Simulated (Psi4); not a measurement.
# HF/def2-TZVP run of SiF2 (SMILES F[Si]F)

What is the vertical singlet–triplet gap of SiF2 at HF/def2-TZVP? 

Program for the calculation: Psi4 1.11.

1 further run of the same task is left out (set aside as unsound or not needed).

## Step 1: Starting point

SiF2: 3 atoms, total charge 0, spin state singlet. As SMILES, `F[Si]F`. The shape is that of a PBE0-D4/def2-TZVP optimisation.

Bond lengths: F1–Si2 1.602 Å, Si2–F3 1.602 Å. Angles: F1–Si2–F3 100.6°.

## Step 2: The energy at HF/def2-TZVP

The input, f2si.xyz:

```xyz
3
F2Si
F      0.166300     1.246800     0.229400
Si    -0.594900    -0.046400    -0.330100
F      0.428600    -1.200400     0.100700
```

The input, calc.py:

```python
import psi4

psi4.set_memory(1600000000)
psi4.set_num_threads(1)
psi4.set_output_file('psi4.out', False)

with open('f2si.xyz') as f:
    atoms = ''.join(f.readlines()[2:])
molecule = psi4.geometry('0 1\n' + atoms + 'symmetry c1')

options = {'basis': 'def2-TZVP', 'reference': 'rhf', 'puream': True, 'e_convergence': 1e-09, 'd_convergence': 1e-08, 'scf_type': 'pk'}
psi4.set_options(options)

e, wfn = psi4.energy("scf", molecule=molecule, return_wfn=True)
psi4.oeprop(wfn, "WIBERG_LOWDIN_INDICES", "DIPOLE", "MULLIKEN_CHARGES")
print('E =', round(e, 9))
for k, v in sorted(psi4.core.scalar_variables().items()):
    print(f'{k:45s} {v:18.10f}')
```

On the command line:

```
$ python calc.py
```

psi4.out:

```text
[...]
  Running in c1 symmetry.
[...]
  Nuclear repulsion =  100.658413605206476
[...]
  Multiplicity = 1
[...]
  Nalpha       = 16
  Nbeta        = 16
[...]
    Number of basis functions: 99
[...]
   @RHF iter   1:  -487.95106988547252   -9.03842e-01   4.41726e-03 ADIIS/DIIS
[...]
   @RHF iter  10:  -488.01093543441800   -2.33058e-12   2.85043e-09 DIIS
[...]
    Orbital Energies [Eh]
    ---------------------
    Doubly Occupied:
       1A    -68.863533     2A    -26.303361     3A    -26.303350
       4A     -6.203546     5A     -4.306356     6A     -4.305489
       7A     -4.304893     8A     -1.614821     9A     -1.592393
      10A     -0.795255    11A     -0.725333    12A     -0.700690
      13A     -0.687309    14A     -0.658498    15A     -0.646352
      16A     -0.405047
[...]
  @RHF Final Energy:  -488.01093543441800
   => Energetics <=
    Nuclear Repulsion Energy =            100.6584136052064764
    One-Electron Energy =                -880.5062457153702553
    Two-Electron Energy =                 291.8368966757458338
    Total Energy =                       -488.0109354344180019
[...]
 Multipole Moments:
 ------------------------------------------------------------------------------------
     Multipole            Electronic (a.u.)      Nuclear  (a.u.)        Total (a.u.)
 ------------------------------------------------------------------------------------
 L = 1.  Multiply by 2.5417464519 to convert [e a0] to [Debye]
 Dipole X            :          0.3543403           -0.8292942           -0.4749539
 Dipole Y            :          0.0242954           -0.0568279           -0.0325325
 Dipole Z            :         -0.0000000           -0.0000000           -0.0000000
 Magnitude           :                                                    0.4760668
[...]
  Mulliken Charges: (a.u.)
   Center  Symbol    Alpha    Beta     Spin     Total
       1     F     4.68807  4.68807  0.00000 -0.37614
       2    SI     6.62386  6.62386  0.00000  0.75228
       3     F     4.68807  4.68807  0.00000 -0.37614
   Total alpha = 16.00000, Total beta = 16.00000, Total charge = -0.00000
  Wiberg Bond Indices using Orthogonal Lowdin Orbitals:
[...]
```

The script printed:

```text
E = -488.010935434
CURRENT ENERGY                                   -488.0109354344
CURRENT REFERENCE ENERGY                         -488.0109354344
DD SOLVATION ENERGY                                 0.0000000000
HF KINETIC ENERGY                                 487.8450495287
HF POTENTIAL ENERGY                              -975.8559849631
HF TOTAL ENERGY                                  -488.0109354344
HF VIRIAL RATIO                                     2.0003400381
NUCLEAR REPULSION ENERGY                          100.6584136052
ONE-ELECTRON ENERGY                              -880.5062457154
PCM POLARIZATION ENERGY                             0.0000000000
PE ENERGY                                           0.0000000000
SCF ITERATION ENERGY                             -488.0109354344
SCF ITERATIONS                                     10.0000000000
SCF TOTAL ENERGY                                 -488.0109354344
TWO-ELECTRON ENERGY                               291.8368966757
```

Run time: 2.8 s. Hardware: 1 thread of Intel Xeon Platinum 8488C (Sapphire Rapids), shared host; peak memory 0.38 GiB.

## Step 3: The triplet at the same level

The input, calc.py:

```python
import psi4

psi4.set_memory('1600 MB')
psi4.set_num_threads(1)
psi4.set_output_file('f2si.out', False)

geom = psi4.geometry("""
0 3
F      0.166300     1.246800     0.229400
Si    -0.594900    -0.046400    -0.330100
F      0.428600    -1.200400     0.100700
symmetry c1
no_reorient
no_com
""")

options = {'basis': 'def2-TZVP', 'reference': 'uhf', 'puream': True, 'e_convergence': 1e-09, 'd_convergence': 1e-08, 'scf_type': 'pk', 'maxiter': 200}
psi4.set_options(options)

e_tot = psi4.energy('scf')
print(f'scf energy: {e_tot:.10f} Eh')
```

On the command line:

```
$ python calc.py
```

f2si.out:

```text
[...]
  Running in c1 symmetry.
[...]
  Nuclear repulsion =  100.658413605206448
[...]
  Multiplicity = 3
[...]
  Nalpha       = 17
  Nbeta        = 15
[...]
    Number of basis functions: 99
[...]
   @UHF iter   1:  -487.84193337493650   -7.94705e-01   4.56914e-03 ADIIS/DIIS
[...]
   @UHF iter  13:  -487.92622997631253   -1.76215e-12   5.40524e-09 DIIS
[...]
   @S^2 Observed:                2.002475862E+00
[...]
    Orbital Energies [Eh]
    ---------------------
    Alpha Occupied:
       1A    -68.889843     2A    -26.306974     3A    -26.306965
       4A     -6.231815     5A     -4.344712     6A     -4.337800
       7A     -4.332962     8A     -1.621502     9A     -1.599365
      10A     -0.813596    11A     -0.731053    12A     -0.708396
      13A     -0.707312    14A     -0.678920    15A     -0.648369
      16A     -0.528667    17A     -0.311416
    Alpha Virtual:
      18A      0.088754    19A      0.123024    20A      0.244124
      21A      0.251726    22A      0.313177    23A      0.314034
      24A      0.369565    25A      0.377890    26A      0.474015
[...]
  @UHF Final Energy:  -487.92622997631253
   => Energetics <=
    Nuclear Repulsion Energy =            100.6584136052064480
    One-Electron Energy =                -880.1258005455003968
    Two-Electron Energy =                 291.5411569639814502
    Total Energy =                       -487.9262299763125270
  UHF NO Occupations:
  HONO-2 :   15  A 1.9994559
  HONO-1 :   16  A 1.0000000
[...]
 Multipole Moments:
 ------------------------------------------------------------------------------------
     Multipole            Electronic (a.u.)      Nuclear  (a.u.)        Total (a.u.)
 ------------------------------------------------------------------------------------
 L = 1.  Multiply by 2.5417464519 to convert [e a0] to [Debye]
 Dipole X            :          4.8311703           -5.6209904           -0.7898201
 Dipole Y            :          0.3768243           -0.4384165           -0.0615921
 Dipole Z            :          2.6807363           -3.1189930           -0.4382566
 Magnitude           :                                                    0.9053608
[...]
```

Standard output:

```text
scf energy: -487.9262299763 Eh
```

It took 3.6 s on 1 thread of Intel Xeon Platinum 8488C (Sapphire Rapids), shared host; peak memory 0.38 GiB.

## Step 4: Summary of results

Level: HF/def2-TZVP.

| quantity | value |
| --- | --- |
| singlet: total energy | -488.01094 Eh |
| singlet: dipole moment | 1.21 D |
| singlet: HOMO energy | -11.02 eV |
| singlet: LUMO energy | 0.96 eV |
| singlet: HOMO–LUMO gap | 11.98 eV |
| triplet: total energy | -487.92623 Eh |
| triplet: dipole moment | 2.30 D |
| triplet: HOMO energy (highest over α and β) | -8.47 eV |
| triplet: LUMO energy (lowest over α and β) | -0.80 eV |
| triplet: ⟨S²⟩ | 2.002 |
| vertical energy of the triplet above the singlet | 2.305 eV |

In words: At this shape the triplet lies 2.30 eV (222 kJ/mol) above the singlet.
